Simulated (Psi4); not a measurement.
# A Psi4 job on [NO2]+ (SMILES O=[N+]=O)

Wanted: a single-point energy of [NO2]+.

The calculation is run with Psi4 1.11.

4 further runs of the same task are left out: 2 that didn't finish, 2 set aside as unsound or not needed.

### 1 The structure to begin with

The species is [NO2]+ (3 atoms), meant as a singlet with charge +1. SMILES: `O=[N+]=O`. The coordinates come from a PBE0-D4/def2-TZVP relaxation.

Bond lengths: O1–N2 1.110 Å, N2–O3 1.110 Å. Angles: O1–N2–O3 180.0°.

### 2 The run

no2.inp reads:

```
memory 1.6 GB

molecule molecule1 {
  1 1
  O     -0.572980     0.927020    -0.209580
  N     -0.000010    -0.000010     0.000000
  O      0.572990    -0.927010     0.209580
  symmetry c1
}

set {
  basis 6-31G*
  reference rks
  puream true
  scf_type pk
  dft_radial_points 99
  dft_spherical_points 590
  num_frozen_docc 3
}

e, wfn = energy('ccsd(t)', return_wfn=True)
print_variables()
```

Run with:

```bash
$ psi4 -n 1 no2.inp no2.out
```

no2.out:

```text
Psi4 1.11 release

psi4.driver.p4util.exceptions.MissingMethodError: Method=ccsd(t) is not available for any derivative level under conditions CC_TYPE=CONV, REFERENCE=RKS, FREEZE_CORE=FALSE, QC_MODULE=(auto). See Or did you mean? ccsd(at) a-ccsd(t) ccsd(t)_l bccd(t) qcisd(t)

Printing out the relevant lines from the Psithon --> Python processed input file:
    core.set_global_option("PUREAM", "true")
    core.set_global_option("SCF_TYPE", "pk")
    core.set_global_option("DFT_RADIAL_POINTS", 99)
    core.set_global_option("DFT_SPHERICAL_POINTS", 590)
    core.set_global_option("NUM_FROZEN_DOCC", 3)
--> e, wfn = energy('ccsd(t)', return_wfn=True)
    print_variables()

!----------------------------------------------------------------------------------!
!                                                                                  !
!  Method=ccsd(t) is not available for any derivative level under conditions       !
!     CC_TYPE=CONV, REFERENCE=RKS, FREEZE_CORE=FALSE, QC_MODULE=(auto). See        !
! Or   !
!     did you mean? ccsd(at) a-ccsd(t) ccsd(t)_l bccd(t) qcisd(t)                  !
!                                                                                  !
!----------------------------------------------------------------------------------!

    Psi4 run time: 0:00:00.53
```

Wall time 2.3 s (1 thread of Intel Xeon at 2.70GHz, shared host); peak memory 0.14 GiB.

### 3 Diagnosis

The program refused the input.

The log says `Method=ccsd(t) is not available for any derivative level under conditions`. The program turns down these settings as typed.
